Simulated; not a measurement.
Species: AlH (charge 0, triplet). This is an excited triplet: at this geometry the singlet lies 1.87 eV lower at CCSD(T)/CBS(aug-cc-pV(T+d)Z,aug-cc-pV(Q+d)Z). SMILES: [AlH]
Structure (B3LYP-D3(BJ)/def2-TZVP minimum search):
```xyz
2

Al     0.0000     0.0000    -0.1147
H      0.0000     0.0000     1.4914
```
Charge 0, spin multiplicity 3.

**Question.** Give the harmonic wavenumbers at B3LYP-D3(BJ)/def2-TZVP (finite differences of forces, unscaled).

**Answer.** 1736 cm⁻¹. Zero-point energy 2.5 kcal/mol.

**Question.** From these and the geometry, give the ideal-gas thermochemistry at 298.15 K and 1 atm (rigid rotor, harmonic oscillator).

**Answer.** Point group C∞v, rotational symmetry number 1. Rotational constants 201.6, 201.6 GHz. S(trans) 35.92, S(rot) 8.80, S(vib) 0.00, S(elec, spin only) 2.18, S 46.9 cal/(mol K). H(298) - H(0) 2.07 kcal/mol; G - E(el) -9.4 kcal/mol.
